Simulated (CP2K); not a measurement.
# HF/3-21G run of Si2H6 (disilane)

Aim: the energy change on altering one bond length of Si2H6 (disilane) at HF/3-21G, from 2 runs. 

The results are computed with CP2K 2026.2.

4 further runs of the same task are left out: 2 that didn't finish, 2 set aside as unsound or not needed.

### 1 The system as given

The species is Si2H6 (8 atoms), meant as a singlet with charge 0. SMILES: `[SiH3][SiH3]`. The coordinates come from a PBE0-D4/def2-TZVP relaxation.

Bond lengths: Si1–Si2 2.338 Å, Si1–H3 1.488 Å, Si1–H4 1.488 Å, Si1–H5 1.488 Å, Si2–H6 1.488 Å, Si2–H7 1.488 Å, Si2–H8 1.488 Å. Some angles: Si1–Si2–H6 110.3°, Si1–Si2–H7 110.3°, Si1–Si2–H8 110.3°, Si2–Si1–H3 110.3°, Si2–Si1–H4 110.3°, Si2–Si1–H5 110.3°, H6–Si2–H7 108.7°, H6–Si2–H8 108.7°, H7–Si2–H8 108.7°, H3–Si1–H4 108.7°.

### 2 The energy at HF/3-21G

The input, qs.inp:

```
&FORCE_EVAL
  METHOD QS
  &DFT
    BASIS_SET_FILE_NAME ./3_21g.basis
    POTENTIAL_FILE_NAME POTENTIAL
    ! Quickstep
    &QS
      METHOD GAPW
      EPS_DEFAULT 1.0E-10
    &END QS
    ! plane-wave cutoff in Ry
    &MGRID
      CUTOFF 280
      REL_CUTOFF 50
      NGRIDS 4
    &END MGRID
    &POISSON
      PERIODIC NONE
      POISSON_SOLVER MULTIPOLE
    &END POISSON
    &SCF
      SCF_GUESS ATOMIC
      EPS_SCF 1.0E-07
      MAX_SCF 80
      ADDED_MOS 3
      &DIAGONALIZATION
        ALGORITHM STANDARD
      &END DIAGONALIZATION
      &MIXING
        METHOD DIRECT_P_MIXING
        ALPHA 0.4
      &END MIXING
    &END SCF
    &XC
      &XC_FUNCTIONAL NONE
      &END XC_FUNCTIONAL
      &HF
        FRACTION 1
        &SCREENING
          EPS_SCHWARZ 1.0E-10
        &END SCREENING
        &MEMORY
          MAX_MEMORY 1050
        &END MEMORY
      &END HF
    &END XC
    &PRINT
      &MOMENTS
        PERIODIC F
        REFERENCE COM
        MAX_MOMENT 1
      &END MOMENTS
      &MO ON
        ENERGIES T
        OCCUPATION_NUMBERS T
        NDIGITS 6
        &EACH
          QS_SCF 0
        &END EACH
        ADD_LAST NUMERIC
      &END MO
      &LOWDIN ON
      &END LOWDIN
      &HIRSHFELD OFF
      &END HIRSHFELD
    &END PRINT
  &END DFT
  ! structure
  &SUBSYS
    ! box in angstrom
    &CELL
      ABC 9.4 10.3 10.6
      PERIODIC NONE
    &END CELL
    &COORD
      UNIT bohr
      Si    -0.6434517     0.9263437    -1.8989858
      Si     0.6869154    -0.9531779     1.8727186
      H      1.5758426     1.7918383    -3.3918694
      H     -2.1030762    -0.9144385    -3.4428920
      H     -2.2827892     3.1446932    -1.3566344
      H      2.1523981     0.8855257     3.4134123
      H      2.3207727    -3.1756848     1.3303672
      H     -1.5325679    -1.8126253     3.3686258
    &END COORD
    &TOPOLOGY
      &CENTER_COORDINATES
      &END CENTER_COORDINATES
    &END TOPOLOGY
    &KIND Si
      BASIS_SET 3-21G
      POTENTIAL ALL
      LEBEDEV_GRID 194
      RADIAL_GRID 100
    &END KIND
    &KIND H
      BASIS_SET 3-21G
      POTENTIAL ALL
      LEBEDEV_GRID 194
      RADIAL_GRID 100
    &END KIND
  &END SUBSYS
&END FORCE_EVAL

&GLOBAL
  PROJECT_NAME qs
  RUN_TYPE ENERGY
  PRINT_LEVEL MEDIUM
&END GLOBAL
```

Started as:

```bash
OMP_NUM_THREADS=1 cp2k.psmp qs.inp > qs.out
```

Standard output:

```text
CP2K| version string:                                       CP2K version 2026.2
[...]
 GLOBAL| Method name                                                        CP2K
[...]
 GLOBAL| Run type                                                         ENERGY
[...]
 DFT| Spin restricted Kohn-Sham (RKS) calculation                            RKS
 DFT| Multiplicity                                                             1
[...]
 DFT| Charge                                                                   0
[...]
 QS| Method:                                                                GAPW
[...]
 QS| Density cutoff [a.u.]:                                                140.0
[...]
 QS| Relative density cutoff [a.u.]:                                        25.0
[...]
                             - Atoms:                                          8
[...]
                             - Spherical basis functions:                     38
[...]
 Number of electrons:                                                         34
[...]
     1 P_Mix/Diag. 0.40E+00    0.5     0.34695202      -578.2434072064 -5.78E+02
[...]
    12 DIIS/Diag.  0.59E-07    0.3     0.00000003      -578.2419644948 -7.96E-13
  *** SCF run converged in    12 steps ***
[...]
  Overlap energy of the core charge distribution:               0.00000017976546
  Self energy of the core charge distribution:               -259.78365824267144
  Core Hamiltonian energy:                                   -317.81782445657558
  Hartree energy:                                              70.18557030688748
  Exchange-correlation energy:                                  0.00000000000000
  Hartree-Fock Exchange energy:                               -42.72188223843966
[...]
                     Mulliken Population Analysis
 #  Atom  Element  Kind  Atomic population                           Net charge
       1     Si       1         13.525833                              0.474167
       2     Si       1         13.525822                              0.474178
       3     H        2          1.158241                             -0.158241
       4     H        2          1.158155                             -0.158155
       5     H        2          1.157774                             -0.157774
       6     H        2          1.158162                             -0.158162
       7     H        2          1.157763                             -0.157763
       8     H        2          1.158251                             -0.158251
 # Total charge                             34.000000                 -0.000000
[...]
  Dipole moment [Debye]
    X= -0.1281504E-03 Y=  0.1405466E-03 Z=  0.1569008E-03  Total=      0.0002466
 ENERGY| Total FORCE_EVAL ( QS ) energy [hartree]           -578.241964494830427
[...]
```

Wall time 4.2 s (1 thread of Arm Neoverse V1, shared host); peak memory 0.51 GiB.

### 3 The distorted shape at the same level

The input, qs.inp:

```
&GLOBAL
    PROJECT qs
    RUN_TYPE ENERGY
    PRINT_LEVEL MEDIUM
&END GLOBAL

&FORCE_EVAL
    METHOD QS
    &DFT
        BASIS_SET_FILE_NAME ./3_21g.basis
        POTENTIAL_FILE_NAME POTENTIAL
        CHARGE 0
        MULTIPLICITY 1
        &QS
            METHOD GAPW
            EPS_DEFAULT 1.0E-10
        &END QS
        # real-space grids
        &MGRID
            CUTOFF 280
            REL_CUTOFF 50
            NGRIDS 4
        &END MGRID
        # no periodic images
        &POISSON
            PERIODIC NONE
            POISSON_SOLVER MULTIPOLE
        &END POISSON
        # self-consistent field
        &SCF
            SCF_GUESS ATOMIC
            EPS_SCF 1.0E-07
            MAX_SCF 80
            ADDED_MOS 5
            &DIAGONALIZATION
                ALGORITHM STANDARD
            &END DIAGONALIZATION
            &MIXING
                METHOD DIRECT_P_MIXING
                ALPHA 0.4
            &END MIXING
        &END SCF
        # exchange and correlation
        &XC
            &XC_FUNCTIONAL NONE
            &END XC_FUNCTIONAL
            # exact exchange
            &HF
                FRACTION 1
                &SCREENING
                    EPS_SCHWARZ 1.0E-10
                    SCREEN_ON_INITIAL_P F
                &END SCREENING
                &INTERACTION_POTENTIAL
                    POTENTIAL_TYPE COULOMB
                &END INTERACTION_POTENTIAL
                &MEMORY
                    MAX_MEMORY 1050
                &END MEMORY
            &END HF
        &END XC
        &PRINT
            &MOMENTS
                PERIODIC F
                REFERENCE COM
                MAX_MOMENT 1
            &END MOMENTS
            &MO ON
                ENERGIES T
                OCCUPATION_NUMBERS T
                NDIGITS 6
                &EACH
                    QS_SCF 0
                &END EACH
                ADD_LAST NUMERIC
            &END MO
            &LOWDIN ON
            &END LOWDIN
            &HIRSHFELD OFF
            &END HIRSHFELD
        &END PRINT
    &END DFT
    &SUBSYS
        &CELL
            ABC [angstrom] 9.7 10.7 10.6
            PERIODIC NONE
        &END CELL
        &COORD
            UNIT bohr
            Si    -0.1516354     0.2608181    -2.0616969
            Si     1.1787318    -1.6187035     1.7100075
            H      2.0676590     1.1263127    -3.5545805
            H     -1.6112599    -1.5799641    -3.6056031
            H     -2.2827892     3.1446932    -1.3566344
            H      2.6442144     0.2200000     3.2507012
            H      2.8125890    -3.8412104     1.1676561
            H     -1.0407515    -2.4781509     3.2059147
        &END COORD
        &TOPOLOGY
            &CENTER_COORDINATES
            &END CENTER_COORDINATES
        &END TOPOLOGY
        &KIND Si
            BASIS_SET 3-21G
            POTENTIAL ALL
            LEBEDEV_GRID 194
            RADIAL_GRID 100
        &END KIND
        &KIND H
            BASIS_SET 3-21G
            POTENTIAL ALL
            LEBEDEV_GRID 194
            RADIAL_GRID 100
        &END KIND
    &END SUBSYS
&END FORCE_EVAL
```

Started as:

```bash
OMP_NUM_THREADS=1 cp2k.psmp -i qs.inp > qs.out 2>&1
```

Standard output:

```text
CP2K| version string:                                       CP2K version 2026.2
[...]
 GLOBAL| Method name                                                        CP2K
[...]
 GLOBAL| Run type                                                         ENERGY
[...]
 DFT| Spin restricted Kohn-Sham (RKS) calculation                            RKS
 DFT| Multiplicity                                                             1
[...]
 DFT| Charge                                                                   0
[...]
 QS| Method:                                                                GAPW
[...]
 QS| Density cutoff [a.u.]:                                                140.0
[...]
 QS| Relative density cutoff [a.u.]:                                        25.0
[...]
                             - Atoms:                                          8
[...]
                             - Spherical basis functions:                     38
[...]
 Number of electrons:                                                         34
[...]
     1 P_Mix/Diag. 0.40E+00    0.5     0.34178002      -578.0858358368 -5.78E+02
[...]
    13 DIIS/Diag.  0.47E-07    0.3     0.00000004      -578.2044443507 -1.14E-12
  *** SCF run converged in    13 steps ***
[...]
  Overlap energy of the core charge distribution:               0.00000014981027
  Self energy of the core charge distribution:               -259.78365824267144
  Core Hamiltonian energy:                                   -317.99456907213875
  Hartree energy:                                              70.36917156476916
  Exchange-correlation energy:                                  0.00000000000000
  Hartree-Fock Exchange energy:                               -42.62930928891180
[...]
                     Mulliken Population Analysis
 #  Atom  Element  Kind  Atomic population                           Net charge
       1     Si       1         13.616359                              0.383641
       2     Si       1         13.518436                              0.481564
       3     H        2          1.154796                             -0.154796
       4     H        2          1.154864                             -0.154864
       5     H        2          1.093374                             -0.093374
       6     H        2          1.153442                             -0.153442
       7     H        2          1.155068                             -0.155068
       8     H        2          1.153661                             -0.153661
 # Total charge                             34.000000                  0.000000
[...]
  Dipole moment [Debye]
    X=  0.4144505E+00 Y= -0.5617540E+00 Z=  0.3729437E-02  Total=      0.6981051
 ENERGY| Total FORCE_EVAL ( QS ) energy [hartree]           -578.204444350652011
[...]
```

Run time: 4.8 s. Hardware: 1 thread of Arm Neoverse V1, shared host; peak memory 0.53 GiB.

### 4 What came out

Level: HF/3-21G.

```
                                                          quantity          value
                                         first shape: total energy  -578.24196 Eh
                                        first shape: dipole moment         0.00 D
                                          first shape: HOMO energy      -11.05 eV
                                          first shape: LUMO energy        3.93 eV
                                        first shape: HOMO–LUMO gap       14.98 eV
                                     distorted shape: total energy  -578.20444 Eh
                                    distorted shape: dipole moment         0.70 D
                                      distorted shape: HOMO energy      -10.88 eV
                                      distorted shape: LUMO energy        2.93 eV
                                    distorted shape: HOMO–LUMO gap       13.81 eV
energy change with the Si1–H5 bond stretched from 1.488 to 1.934 Å       1.021 eV
```

What this shows: With the Si1–H5 bond stretched from 1.488 to 1.934 Å the energy rises by 1.02 eV (99 kJ/mol). The first shape isn't relaxed at this level, so the change isn't measured from a minimum.
